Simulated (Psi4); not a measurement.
A dimer, CH4 ··· C2H4 (SMILES C and C=C); the first 5 atoms form monomer A.

```
11

C      0.0000     0.0000     0.0000
H      0.5213    -0.5637     0.7725
H     -0.6209    -0.6761    -0.5862
H     -0.6282     0.7583     0.4654
H      0.7278     0.4815    -0.6517
C      2.4129    -2.3763     2.5012
C      1.8308    -1.5135     3.3205
H      1.9931    -3.3574     2.3150
H      3.3335    -2.1373     1.9825
H      0.9102    -1.7525     3.8391
H      2.2506    -0.5324     3.5068
```

Task: What interaction energy does Psi4 1.11 with SAPT0/jun-cc-pVDZ, frozen core give, and which attractive term is the largest?

Result: Total -0.15 kcal/mol: electrostatics -0.62, exchange 1.36, induction -0.17, dispersion -0.72. The most attractive term is dispersion.
